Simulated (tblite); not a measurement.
Species: tetrahydrothiophene, C4H8S.
Numbering: `[CH2:1]1[CH2:2][CH2:3][S:4][CH2:5]1` (hydrogens: H6, H7 on C1; H8, H9 on C2; H10, H11 on C3; H12, H13 on C5)

Computed with GFN2-xTB (tblite), gas phase: Langevin dynamics at 200 K from the optimised GFN2-xTB geometry, time step 0.5 fs, friction 0.01 fs⁻¹, 2000 steps. The instantaneous temperature is 2·E(kin)/(3Nk) with all 3N coordinates.

```json
{"t (fs)": "0", "T (K)": "167", "E(pot) above start (eV)": "0.000", "C1–C2 (Å)": "1.525", "C2–C3 (Å)": "1.519", "C3–S4 (Å)": "1.832", "S4–C5 (Å)": "1.831", "C1–C5 (Å)": "1.519", "C1–H6 (Å)": "1.090"}
{"t (fs)": "25", "T (K)": "110", "E(pot) above start (eV)": "0.160", "C1–C2 (Å)": "1.526", "C2–C3 (Å)": "1.504", "C3–S4 (Å)": "1.828", "S4–C5 (Å)": "1.837", "C1–C5 (Å)": "1.523", "C1–H6 (Å)": "1.110"}
{"t (fs)": "50", "T (K)": "154", "E(pot) above start (eV)": "0.182", "C1–C2 (Å)": "1.536", "C2–C3 (Å)": "1.487", "C3–S4 (Å)": "1.858", "S4–C5 (Å)": "1.830", "C1–C5 (Å)": "1.534", "C1–H6 (Å)": "1.093"}
{"t (fs)": "75", "T (K)": "143", "E(pot) above start (eV)": "0.200", "C1–C2 (Å)": "1.531", "C2–C3 (Å)": "1.506", "C3–S4 (Å)": "1.865", "S4–C5 (Å)": "1.817", "C1–C5 (Å)": "1.515", "C1–H6 (Å)": "1.081"}
{"t (fs)": "100", "T (K)": "138", "E(pot) above start (eV)": "0.240", "C1–C2 (Å)": "1.547", "C2–C3 (Å)": "1.543", "C3–S4 (Å)": "1.800", "S4–C5 (Å)": "1.854", "C1–C5 (Å)": "1.516", "C1–H6 (Å)": "1.061"}
{"t (fs)": "125", "T (K)": "138", "E(pot) above start (eV)": "0.347", "C1–C2 (Å)": "1.526", "C2–C3 (Å)": "1.553", "C3–S4 (Å)": "1.861", "S4–C5 (Å)": "1.787", "C1–C5 (Å)": "1.534", "C1–H6 (Å)": "1.102"}
{"t (fs)": "150", "T (K)": "229", "E(pot) above start (eV)": "0.224", "C1–C2 (Å)": "1.511", "C2–C3 (Å)": "1.526", "C3–S4 (Å)": "1.796", "S4–C5 (Å)": "1.849", "C1–C5 (Å)": "1.553", "C1–H6 (Å)": "1.130"}
{"t (fs)": "175", "T (K)": "160", "E(pot) above start (eV)": "0.249", "C1–C2 (Å)": "1.531", "C2–C3 (Å)": "1.519", "C3–S4 (Å)": "1.887", "S4–C5 (Å)": "1.821", "C1–C5 (Å)": "1.540", "C1–H6 (Å)": "1.082"}
{"t (fs)": "200", "T (K)": "124", "E(pot) above start (eV)": "0.242", "C1–C2 (Å)": "1.537", "C2–C3 (Å)": "1.551", "C3–S4 (Å)": "1.797", "S4–C5 (Å)": "1.838", "C1–C5 (Å)": "1.500", "C1–H6 (Å)": "1.058"}
{"t (fs)": "225", "T (K)": "150", "E(pot) above start (eV)": "0.163", "C1–C2 (Å)": "1.525", "C2–C3 (Å)": "1.512", "C3–S4 (Å)": "1.853", "S4–C5 (Å)": "1.814", "C1–C5 (Å)": "1.499", "C1–H6 (Å)": "1.083"}
{"t (fs)": "250", "T (K)": "201", "E(pot) above start (eV)": "0.226", "C1–C2 (Å)": "1.506", "C2–C3 (Å)": "1.528", "C3–S4 (Å)": "1.791", "S4–C5 (Å)": "1.883", "C1–C5 (Å)": "1.555", "C1–H6 (Å)": "1.120"}
{"t (fs)": "275", "T (K)": "159", "E(pot) above start (eV)": "0.310", "C1–C2 (Å)": "1.520", "C2–C3 (Å)": "1.528", "C3–S4 (Å)": "1.889", "S4–C5 (Å)": "1.799", "C1–C5 (Å)": "1.504", "C1–H6 (Å)": "1.083"}
{"t (fs)": "300", "T (K)": "163", "E(pot) above start (eV)": "0.283", "C1–C2 (Å)": "1.558", "C2–C3 (Å)": "1.483", "C3–S4 (Å)": "1.763", "S4–C5 (Å)": "1.905", "C1–C5 (Å)": "1.494", "C1–H6 (Å)": "1.063"}
{"t (fs)": "325", "T (K)": "173", "E(pot) above start (eV)": "0.315", "C1–C2 (Å)": "1.521", "C2–C3 (Å)": "1.486", "C3–S4 (Å)": "1.925", "S4–C5 (Å)": "1.778", "C1–C5 (Å)": "1.518", "C1–H6 (Å)": "1.111"}
{"t (fs)": "350", "T (K)": "158", "E(pot) above start (eV)": "0.282", "C1–C2 (Å)": "1.550", "C2–C3 (Å)": "1.509", "C3–S4 (Å)": "1.770", "S4–C5 (Å)": "1.885", "C1–C5 (Å)": "1.540", "C1–H6 (Å)": "1.116"}
{"t (fs)": "375", "T (K)": "202", "E(pot) above start (eV)": "0.352", "C1–C2 (Å)": "1.545", "C2–C3 (Å)": "1.525", "C3–S4 (Å)": "1.918", "S4–C5 (Å)": "1.770", "C1–C5 (Å)": "1.555", "C1–H6 (Å)": "1.086"}
{"t (fs)": "400", "T (K)": "218", "E(pot) above start (eV)": "0.344", "C1–C2 (Å)": "1.503", "C2–C3 (Å)": "1.550", "C3–S4 (Å)": "1.782", "S4–C5 (Å)": "1.868", "C1–C5 (Å)": "1.532", "C1–H6 (Å)": "1.069"}
{"t (fs)": "425", "T (K)": "256", "E(pot) above start (eV)": "0.261", "C1–C2 (Å)": "1.521", "C2–C3 (Å)": "1.532", "C3–S4 (Å)": "1.889", "S4–C5 (Å)": "1.812", "C1–C5 (Å)": "1.515", "C1–H6 (Å)": "1.088"}
{"t (fs)": "450", "T (K)": "220", "E(pot) above start (eV)": "0.292", "C1–C2 (Å)": "1.544", "C2–C3 (Å)": "1.513", "C3–S4 (Å)": "1.795", "S4–C5 (Å)": "1.825", "C1–C5 (Å)": "1.513", "C1–H6 (Å)": "1.107"}
{"t (fs)": "475", "T (K)": "196", "E(pot) above start (eV)": "0.310", "C1–C2 (Å)": "1.561", "C2–C3 (Å)": "1.503", "C3–S4 (Å)": "1.870", "S4–C5 (Å)": "1.812", "C1–C5 (Å)": "1.536", "C1–H6 (Å)": "1.092"}
{"t (fs)": "500", "T (K)": "199", "E(pot) above start (eV)": "0.252", "C1–C2 (Å)": "1.512", "C2–C3 (Å)": "1.476", "C3–S4 (Å)": "1.808", "S4–C5 (Å)": "1.854", "C1–C5 (Å)": "1.499", "C1–H6 (Å)": "1.086"}
{"t (fs)": "525", "T (K)": "249", "E(pot) above start (eV)": "0.240", "C1–C2 (Å)": "1.488", "C2–C3 (Å)": "1.537", "C3–S4 (Å)": "1.865", "S4–C5 (Å)": "1.863", "C1–C5 (Å)": "1.535", "C1–H6 (Å)": "1.083"}
{"t (fs)": "550", "T (K)": "163", "E(pot) above start (eV)": "0.376", "C1–C2 (Å)": "1.557", "C2–C3 (Å)": "1.576", "C3–S4 (Å)": "1.820", "S4–C5 (Å)": "1.816", "C1–C5 (Å)": "1.560", "C1–H6 (Å)": "1.105"}
{"t (fs)": "575", "T (K)": "271", "E(pot) above start (eV)": "0.238", "C1–C2 (Å)": "1.542", "C2–C3 (Å)": "1.517", "C3–S4 (Å)": "1.884", "S4–C5 (Å)": "1.860", "C1–C5 (Å)": "1.540", "C1–H6 (Å)": "1.109"}
{"t (fs)": "600", "T (K)": "143", "E(pot) above start (eV)": "0.399", "C1–C2 (Å)": "1.478", "C2–C3 (Å)": "1.472", "C3–S4 (Å)": "1.773", "S4–C5 (Å)": "1.838", "C1–C5 (Å)": "1.492", "C1–H6 (Å)": "1.088"}
{"t (fs)": "625", "T (K)": "222", "E(pot) above start (eV)": "0.288", "C1–C2 (Å)": "1.539", "C2–C3 (Å)": "1.510", "C3–S4 (Å)": "1.890", "S4–C5 (Å)": "1.813", "C1–C5 (Å)": "1.494", "C1–H6 (Å)": "1.066"}
{"t (fs)": "650", "T (K)": "208", "E(pot) above start (eV)": "0.314", "C1–C2 (Å)": "1.533", "C2–C3 (Å)": "1.542", "C3–S4 (Å)": "1.794", "S4–C5 (Å)": "1.876", "C1–C5 (Å)": "1.538", "C1–H6 (Å)": "1.089"}
{"t (fs)": "675", "T (K)": "254", "E(pot) above start (eV)": "0.381", "C1–C2 (Å)": "1.465", "C2–C3 (Å)": "1.489", "C3–S4 (Å)": "1.915", "S4–C5 (Å)": "1.795", "C1–C5 (Å)": "1.549", "C1–H6 (Å)": "1.125"}
{"t (fs)": "700", "T (K)": "265", "E(pot) above start (eV)": "0.353", "C1–C2 (Å)": "1.538", "C2–C3 (Å)": "1.504", "C3–S4 (Å)": "1.801", "S4–C5 (Å)": "1.866", "C1–C5 (Å)": "1.549", "C1–H6 (Å)": "1.082"}
{"t (fs)": "725", "T (K)": "194", "E(pot) above start (eV)": "0.480", "C1–C2 (Å)": "1.530", "C2–C3 (Å)": "1.533", "C3–S4 (Å)": "1.838", "S4–C5 (Å)": "1.833", "C1–C5 (Å)": "1.572", "C1–H6 (Å)": "1.097"}
{"t (fs)": "750", "T (K)": "311", "E(pot) above start (eV)": "0.377", "C1–C2 (Å)": "1.518", "C2–C3 (Å)": "1.490", "C3–S4 (Å)": "1.789", "S4–C5 (Å)": "1.826", "C1–C5 (Å)": "1.507", "C1–H6 (Å)": "1.144"}
{"t (fs)": "775", "T (K)": "262", "E(pot) above start (eV)": "0.450", "C1–C2 (Å)": "1.603", "C2–C3 (Å)": "1.480", "C3–S4 (Å)": "1.907", "S4–C5 (Å)": "1.887", "C1–C5 (Å)": "1.492", "C1–H6 (Å)": "1.093"}
{"t (fs)": "800", "T (K)": "228", "E(pot) above start (eV)": "0.467", "C1–C2 (Å)": "1.590", "C2–C3 (Å)": "1.475", "C3–S4 (Å)": "1.779", "S4–C5 (Å)": "1.812", "C1–C5 (Å)": "1.515", "C1–H6 (Å)": "1.043"}
{"t (fs)": "825", "T (K)": "205", "E(pot) above start (eV)": "0.471", "C1–C2 (Å)": "1.543", "C2–C3 (Å)": "1.491", "C3–S4 (Å)": "1.887", "S4–C5 (Å)": "1.848", "C1–C5 (Å)": "1.532", "C1–H6 (Å)": "1.091"}
{"t (fs)": "850", "T (K)": "219", "E(pot) above start (eV)": "0.467", "C1–C2 (Å)": "1.523", "C2–C3 (Å)": "1.544", "C3–S4 (Å)": "1.779", "S4–C5 (Å)": "1.824", "C1–C5 (Å)": "1.503", "C1–H6 (Å)": "1.133"}
{"t (fs)": "875", "T (K)": "313", "E(pot) above start (eV)": "0.315", "C1–C2 (Å)": "1.591", "C2–C3 (Å)": "1.540", "C3–S4 (Å)": "1.865", "S4–C5 (Å)": "1.840", "C1–C5 (Å)": "1.518", "C1–H6 (Å)": "1.101"}
{"t (fs)": "900", "T (K)": "235", "E(pot) above start (eV)": "0.364", "C1–C2 (Å)": "1.589", "C2–C3 (Å)": "1.485", "C3–S4 (Å)": "1.849", "S4–C5 (Å)": "1.805", "C1–C5 (Å)": "1.534", "C1–H6 (Å)": "1.079"}
{"t (fs)": "925", "T (K)": "319", "E(pot) above start (eV)": "0.332", "C1–C2 (Å)": "1.497", "C2–C3 (Å)": "1.479", "C3–S4 (Å)": "1.847", "S4–C5 (Å)": "1.822", "C1–C5 (Å)": "1.504", "C1–H6 (Å)": "1.097"}
{"t (fs)": "950", "T (K)": "264", "E(pot) above start (eV)": "0.376", "C1–C2 (Å)": "1.487", "C2–C3 (Å)": "1.556", "C3–S4 (Å)": "1.853", "S4–C5 (Å)": "1.836", "C1–C5 (Å)": "1.498", "C1–H6 (Å)": "1.080"}
{"t (fs)": "975", "T (K)": "226", "E(pot) above start (eV)": "0.424", "C1–C2 (Å)": "1.555", "C2–C3 (Å)": "1.559", "C3–S4 (Å)": "1.828", "S4–C5 (Å)": "1.852", "C1–C5 (Å)": "1.526", "C1–H6 (Å)": "1.093"}
{"t (fs)": "1000", "T (K)": "187", "E(pot) above start (eV)": "0.444", "C1–C2 (Å)": "1.504", "C2–C3 (Å)": "1.520", "C3–S4 (Å)": "1.864", "S4–C5 (Å)": "1.806", "C1–C5 (Å)": "1.495", "C1–H6 (Å)": "1.106"}
```

Problem. From 500 fs on, how do temperature and potential energy compare with equipartition?

Solution. The mean temperature of these 21 frames is 235 K against the target 200 K, and the mean potential energy 0.37 eV against 33 × kT/2 = 0.28 eV for 33 classical harmonic modes. For 13 atoms in a canonical ensemble the temperature itself scatters by T·√(2/(3N)) = 45 K; here its standard deviation is 46 K. The whole run lasts only 10 friction times of 100 fs, so these averages carry a wide statistical error.

Problem. What are the kinetic and total energies of the listed frame with the highest potential energy?

Solution. The one at 725 fs, 0.480 eV above the start. Its kinetic energy is 3NkT/2 = 0.326 eV at 194 K, so the sum is 0.81 eV; over the listed frames the sum runs from 0.28 to 0.90 eV, since the thermostat adds and removes energy.

Problem. How much do the listed bonds fluctuate from 500 fs on?

Solution. 
| bond | at the start (Å) | mean (Å) | standard deviation (Å) |
| --- | --- | --- | --- |
| C1–C2 | 1.525 | 1.533 | 0.038 |
| C2–C3 | 1.519 | 1.513 | 0.031 |
| C3–S4 | 1.832 | 1.840 | 0.043 |
| S4–C5 | 1.831 | 1.837 | 0.024 |
| C1–C5 | 1.519 | 1.521 | 0.024 |
| C1–H6 | 1.090 | 1.095 | 0.021 |

The motion is classical and holds no zero-point motion.

The cost below is that of the whole dynamics run. The run took 7.7 s of wall time on an Arm Neoverse V1 with one thread, no GPU, shared host with 32 logical CPUs at a one-minute load of 10, and the process peaked at 0.18 GiB of memory.
